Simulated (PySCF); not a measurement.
Gas-phase reaction: 2 H2S + 3 C3H4 (allene) = CS2 + 2 C4H8 (1-butene)

Method: PySCF energies plus ideal-gas RRHO corrections (1 bar). 'Table' is the NASA 1993 thermochemical table (part measured, part estimated). S°(298 K) at PBE0/def2-TZVP differs from the NASA 1993 table for C4H8 (1-butene) (-15 J/mol/K); whether the harmonic model or the table's entry is off was not settled. † marks an energy on the PBE0/def2-TZVP geometry and frequencies; other levels use their own. MP2 freezes the core. All species are closed-shell singlets. B3LYP is the form with VWN-RPA correlation. MP2 isn't extrapolated to the basis-set limit; its ΔH°(298 K) is -495.6 kJ in def2-SVP and -468.5 kJ in def2-TZVPP. The harmonic model lacks anharmonicity and excited electronic states, which grow with temperature; levels with a mode under 35 cm⁻¹ are left out. Internal rotation in C4H8 (1-butene) is treated as a harmonic vibration of one conformer, which makes the entropy rough.

```json
[
 {"level": "table", "ΔH°(298 K), kJ": "-415.9", "minus table": "-", "ΔG°(2000 K), kJ": "175.7"},
 {"level": "B3LYP/def2-TZVP†", "ΔH°(298 K), kJ": "-360.6", "minus table": "55.3", "ΔG°(2000 K), kJ": "277.2"},
 {"level": "BLYP/def2-TZVP†", "ΔH°(298 K), kJ": "-332.6", "minus table": "83.3", "ΔG°(2000 K), kJ": "305.3"},
 {"level": "HF/def2-TZVP†", "ΔH°(298 K), kJ": "-334.1", "minus table": "81.8", "ΔG°(2000 K), kJ": "303.8"},
 {"level": "M06-2X/def2-TZVP†", "ΔH°(298 K), kJ": "-404.4", "minus table": "11.5", "ΔG°(2000 K), kJ": "233.5"},
 {"level": "MP2/def2-TZVPP†", "ΔH°(298 K), kJ": "-468.5", "minus table": "-52.6", "ΔG°(2000 K), kJ": "169.4"},
 {"level": "PBE/def2-SVP", "ΔH°(298 K), kJ": "-434.5", "minus table": "-18.6", "ΔG°(2000 K), kJ": "206.0"},
 {"level": "PBE0/def2-QZVP†", "ΔH°(298 K), kJ": "-411.6", "minus table": "4.3", "ΔG°(2000 K), kJ": "226.3"},
 {"level": "PBE0/def2-SVP†", "ΔH°(298 K), kJ": "-450.2", "minus table": "-34.3", "ΔG°(2000 K), kJ": "187.7"},
 {"level": "PBE0/def2-TZVP", "ΔH°(298 K), kJ": "-418.9", "minus table": "-3.0", "ΔG°(2000 K), kJ": "219.0"},
 {"level": "r2SCAN/def2-TZVP†", "ΔH°(298 K), kJ": "-420.3", "minus table": "-4.4", "ΔG°(2000 K), kJ": "217.6"}
]
```
